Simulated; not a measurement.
Input (CCSDT/cc-pV(D+d)Z): A basis named .json is the Basis Set Exchange file of that set.

Input:
```yaml
crystal:
  periodic: [false, false, false]
  atoms:
    - {symbol: Si, position_ang: [-0.00000000, -0.00000000, -0.55379891]}
    - {symbol: O, position_ang: [0.00000000, 0.00000000, 0.96914808]}
basis:
  gaussian:
    orbitals: cc-pV_D+d_Z.json
total_charge: 1
magnetization: {spin_polarized: true, initial_magnetization: 1}
correlation: {method: ccsdt, electrons: outside_noble_gas}
```

Output:

```
Functional definition: HF
integrals: 0.02 GiB planned
658 factors; integrals over basis functions are off by at most 1.4e-7 eV
mean field: 0.08 GiB planned
mean field evaluation 1: about -9873.4344 eV, gradient 5.9e1 eV
mean field evaluation 2: about -9873.4362 eV, gradient 5.9e1 eV
mean field evaluation 4: about -9888.1325 eV, gradient 7.6e0 eV
mean field evaluation 8: about -9888.8460 eV, gradient 1.4e0 eV
mean field evaluation 16: about -9889.1090 eV, gradient 1.1e-2 eV
mean field evaluation 32: about -9889.6008 eV, gradient 5.4e-3 eV
mean field evaluation 64: about -9889.1090 eV, gradient 7.4e-6 eV
mean field evaluation 96: about -9889.1090 eV, gradient 3.4e-3 eV
mean field evaluation 128: about -9888.1697 eV, gradient 5.8e0 eV
mean field evaluation 160: about -9883.8716 eV, gradient 2.6e0 eV
mean field evaluation 192: about -9889.5990 eV, gradient 1.1e-1 eV
mean field evaluation 224: about -9885.7599 eV, gradient 1.0e-3 eV
mean field evaluation 256: about -9889.1055 eV, gradient 6.1e-1 eV
mean field evaluation 288: about -9889.5996 eV, gradient 1.7e-3 eV
mean field evaluation 320: about -9882.6445 eV, gradient 2.7e-3 eV
mean field evaluation 352: about -9885.7599 eV, gradient 6.5e-3 eV
mean field evaluation 384: about -9888.3634 eV, gradient 1.4e0 eV
mean field evaluation 416: about -9888.2995 eV, gradient 1.2e0 eV
mean field evaluation 448: about -9888.0910 eV, gradient 1.1e0 eV
mean field evaluation 480: about -9888.1715 eV, gradient 1.1e0 eV
mean field evaluation 512: about -9888.4925 eV, gradient 2.4e0 eV
mean field evaluation 544: about -9888.2289 eV, gradient 6.5e-1 eV
mean field evaluation 576: about -9881.1378 eV, gradient 9.7e-2 eV
mean field evaluation 608: about -9884.3760 eV, gradient 3.1e-2 eV
mean field evaluation 640: about -9882.5886 eV, gradient 1.9e1 eV
mean field evaluation 672: about -9883.9655 eV, gradient 8.5e-2 eV
mean field evaluation 704: about -9886.4257 eV, gradient 5.3e0 eV
mean field evaluation 736: about -9889.5987 eV, gradient 2.5e-1 eV
mean field evaluation 768: about -9885.7599 eV, gradient 5.5e-3 eV
mean field evaluation 800: about -9880.1395 eV, gradient 2.9e1 eV
mean field evaluation 832: about -9889.1088 eV, gradient 8.9e-2 eV
mean field evaluation 864: about -9889.5969 eV, gradient 3.5e-2 eV
mean field -9889.60076112 eV, -363.4361245592 hartree, gradient 4.3e-6 eV, S^2 0.785376; 13 other end points of the search recorded, 0 dependent functions left out
determinant -9889.60076112 eV, -363.4361245592 hartree, with singles and doubles -9895.56065890 eV, -363.6551467626 hartree
determinant -9889.59959342 eV, -363.4360816468 hartree, with singles and doubles -9895.55101311 eV, -363.6547922864 hartree
determinant -9889.10898489 eV, -363.4180521160 hartree, with singles and doubles -9895.91015086 eV, -363.6679903553 hartree
determinant -9889.60076112 eV, -363.4361245592 hartree, with singles and doubles -9895.55114690 eV, -363.6547972030 hartree
determinant -9889.59959342 eV, -363.4360816468 hartree, with singles and doubles -9895.55208638 eV, -363.6548317283 hartree
determinant -9889.10898489 eV, -363.4180521160 hartree, with singles and doubles -9895.92657263 eV, -363.6685938440 hartree
6 core orbitals not correlated
reference -9889.10898489 eV, -363.4180521160 hartree; 5, 4 occupied and 26, 27 virtual orbitals, 658 factors
second order -5.98913787 eV of doubles, -0.00000000 eV of singles
coupled cluster: 0.11 GiB planned
cycle   1  -6.12501046 eV  change   -1.4e-1 eV  update   1.3e-1
cycle   2  -6.56256523 eV  change   -4.4e-1 eV  update   7.3e-2
cycle   3  -6.94130924 eV  change   -3.8e-1 eV  update   5.3e-2
cycle   4  -7.01940330 eV  change   -7.8e-2 eV  update   3.5e-2
cycle   5  -7.09387862 eV  change   -7.4e-2 eV  update   2.6e-2
cycle   6  -7.15385665 eV  change   -6.0e-2 eV  update   1.3e-2
cycle   7  -7.16529720 eV  change   -1.1e-2 eV  update   6.3e-3
cycle   8  -7.15346886 eV  change    1.2e-2 eV  update   2.6e-3
cycle   9  -7.16102817 eV  change   -7.6e-3 eV  update   1.5e-3
cycle  10  -7.16017185 eV  change    8.6e-4 eV  update   8.4e-4
cycle  11  -7.16052908 eV  change   -3.6e-4 eV  update   4.7e-4
cycle  12  -7.16071995 eV  change   -1.9e-4 eV  update   2.7e-4
cycle  13  -7.16062772 eV  change    9.2e-5 eV  update   1.5e-4
cycle  14  -7.16061826 eV  change    9.5e-6 eV  update   9.9e-5
cycle  15  -7.16078984 eV  change   -1.7e-4 eV  update   6.1e-5
cycle  16  -7.16084220 eV  change   -5.2e-5 eV  update   3.3e-5
cycle  17  -7.16083880 eV  change    3.4e-6 eV  update   1.8e-5
cycle  18  -7.16081395 eV  change    2.5e-5 eV  update   1.0e-5
cycle  19  -7.16079655 eV  change    1.7e-5 eV  update   3.5e-6
cycle  20  -7.16079604 eV  change    5.0e-7 eV  update   1.6e-6
cycle  21  -7.16079545 eV  change    5.9e-7 eV  update   9.7e-7
cycle  22  -7.16079583 eV  change   -3.8e-7 eV  update   5.5e-7
cycle  23  -7.16079686 eV  change   -1.0e-6 eV  update   3.1e-7
cycle  24  -7.16079724 eV  change   -3.8e-7 eV  update   1.8e-7
coupled cluster: 0.11 GiB planned
Total energy: -9896.26978213 eV, -363.6812065608 hartree
```
